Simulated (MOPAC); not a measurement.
MOPAC input (PM7):

```
PM7 FORCE THERMO(298,298) PRECISE LET UHF MS=0.5 GEO-OK AUX(PRECISION=9) THREADS=1
CH

C    -0.00000000 1   -0.00000000 1   -0.13608181 1
H    -0.00000000 1   -0.00000000 1    0.93859002 1
```

From the last part of the output:

```
     H    2   3.737150   3.737152

          HEAT OF FORMATION =     139.052561 KCALS/MOLE

          ZERO POINT ENERGY       3.734 KCAL/MOL

           NORMAL COORDINATE ANALYSIS (Total motion = 1 Angstrom)

   Root No.       1

                 1 Sig

                2611.8

           1   -0.0774
           2    0.0000
           3    0.0000
           4    0.9226
           5   -0.0000
           6   -0.0000

           MASS-WEIGHTED COORDINATE ANALYSIS (NORMAL COORDINATES)

   Root No.       1

                 1 Sig

                2611.8

           1   -0.2782
           2    0.0000
           3    0.0000
           4    0.9605
           5   -0.0000
           6   -0.0000

          DESCRIPTION OF VIBRATIONS

 VIBRATION          1    1Sig        ATOM PAIR     ENERGY CONTRIBUTION    RADIAL
 FREQUENCY          2611.76         C 1 -- H 2        +100.0% (100.0%)    100.0%
 TRANSITION DIPOLE   0.9816
 TRAVEL (Ang.)       0.1666
 REDUCED MASS        0.9299
 EFFECTIVE MASS      1.4269
 FORCE CONSTANT      3.7372

      SYMMETRY NUMBER FOR POINT-GROUP C*v =  1

          SYSTEM IS A GROUND STATE

 CH

          MOLECULE IS LINEAR

          THERE ARE  1 GENUINE VIBRATIONS IN THIS SYSTEM
          THIS THERMODYNAMICS CALCULATION IS LIMITED TO
          MOLECULES WHICH HAVE NO INTERNAL ROTATIONS

                    CALCULATED THERMODYNAMIC PROPERTIES
                                          *
   TEMP. (K)   PARTITION FUNCTION   H.O.F.    ENTHALPY  HEAT CAPACITY ENTROPY
                                   KCAL/MOL   CAL/MOLE    CAL/K/MOL  CAL/K/MOL

 298.00  VIB.     0.1000D+01                     0.0249     0.0011     0.0001
         ROT.     0.1319D+02                   592.1869     1.9872     7.1138
         INT.     0.1319D+02                   592.2118     1.9883     7.1139
         TRA.     0.4541D+26                  1480.4672     4.9680    33.6386
         TOT.                      139.053    2072.6790     6.9563    40.7525

   *: NOTE: HEATS OF FORMATION ARE RELATIVE TO THE
            ELEMENTS IN THEIR STANDARD STATE AT 298K
              (=  Standard Enthalpy of Formation).

            Hvib:  Zero-point energy is not included.
                   frequencies of less than zero cm-1 are not included.
            Hrot = (3/2)RT
            Htra = (3/2)RT + pV = (5/2)RT

            Heat capacity is Cp, not Cv

          For more information, see: HTTP://OpenMOPAC.net/Manual/thermochemistry.html

           FORCE CONSTANT IN CARTESIAN COORDINATES (Millidynes/A)

    ATOM   CHEMICAL       X               Y               Z
   NUMBER   SYMBOL  FORCE CONSTANT  FORCE CONSTANT  FORCE CONSTANT

      1       C        3.737150       -0.000416       -0.000416
      2       H        3.737150       -0.000417       -0.000417

 **********************
 *                    *
 * JOB ENDED NORMALLY *
 *                    *
 **********************

 == MOPAC DONE ==
```
